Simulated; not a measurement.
System: PdS (P4₂/m, No. 84). Method: r²SCAN+rVV10 (PAW).

Numerical settings: plane-wave cutoff 560 eV, 10×10×8 k mesh (along the axes of the cell as run), Fermi–Dirac smearing 0.05 eV, scalar-relativistic PAW data made under PBE.

Shape and atoms are relaxed at each volume.

Pressure at four volumes; x = ln(V/17.178 Å³). One pressure is withheld.

```csv
V (Å³/atom),x,P (GPa)
16.491,-0.0408,5.91
17.178,0.0000,0.00
17.522,0.0198,-2.45
17.865,0.0392,?
```

Task: Pass a parabola P(x) through the three rows shown, estimate the bulk modulus and its pressure derivative near zero pressure, and predict the withheld pressure.

Result: Slopes between the rows: (0.00 − (5.91))/(0.0000 − (-0.0408)) = -144.85 and (-2.45 − (0.00))/(0.0198 − (0.0000)) = -123.74 GPa. Their difference over the span 0.0606 is c = 21.11/0.0606 = 348.3 GPa, so P(x) = 5.91 + (-144.85)(x − (-0.0408)) + 348.3 (x − (-0.0408))(x − (0.0000)). At the middle row B = −dP/dx = −[-144.85 + 348.3 × 0.0408] = 130.6 GPa, and B′ = dB/dP = 2c/B = 5.3. At x = 0.0392 the parabola gives -4.59 GPa; the run gives -4.62 GPa. The Birch–Murnaghan fit to the energies at all volumes has B0 = 130 GPa and B′ = 5.1.

Note: the bulk modulus comes from volumes at which shape and atoms were relaxed.
